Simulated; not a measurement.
The input, for the program:

```yaml
crystal:
  periodic: [false, false, false]
  atoms:
    - {symbol: C, position_ang: [0.000000, 0.009527, 0.041541]}
    - {symbol: H, position_ang: [0.000000, 0.550882, -0.710964]}
    - {symbol: H, position_ang: [0.000000, 0.009527, 1.124453]}
    - {symbol: H, position_ang: [0.000000, -0.673932, -0.908494]}
basis:
  gaussian: {orbitals: def2-mTZVP}
total_charge: 1
magnetization: {spin_polarized: false, initial_magnetization: 2}
correlation: {active_space: {window: {electrons: 6, orbitals: 7}, fixed_orbitals: true}}
```

```sh
$ dft run in.yaml --threads 1 --pin off --events-out ev --progress --plain --max-ram 2393MiB
```

The program prints:

```
284 factors; integrals over basis functions are off by at most 1.3e-3 eV
mean field evaluation 1: about -1061.8923 eV, gradient 1.9e1 eV
mean field evaluation 2: about -1061.8975 eV, gradient 1.9e1 eV
mean field evaluation 4: about -1062.8638 eV, gradient 1.0e0 eV
mean field evaluation 8: about -1062.8685 eV, gradient 9.9e-4 eV
mean field -1062.86850697 eV, -39.0596971930 hartree, gradient 3.0e-6 eV, S^2 2.000000; 0 other end points of the search recorded, 0 dependent functions left out
reference -1062.86850697 eV, -39.0596971930 hartree; 5, 3 occupied and 23, 25 virtual orbitals, 284 factors
state -1063.11181336 eV, -39.0686385379 hartree
Total energy: -1063.11181336 eV, -39.0686385379 hartree
```

Natural occupations: 1.9963 1.9926 1.0009 1.0000 0.0065 0.0028 0.0010.

Ran on 1 thread of Arm Neoverse V1, shared host: 0.15 s wall, 0.06 GiB peak host memory.
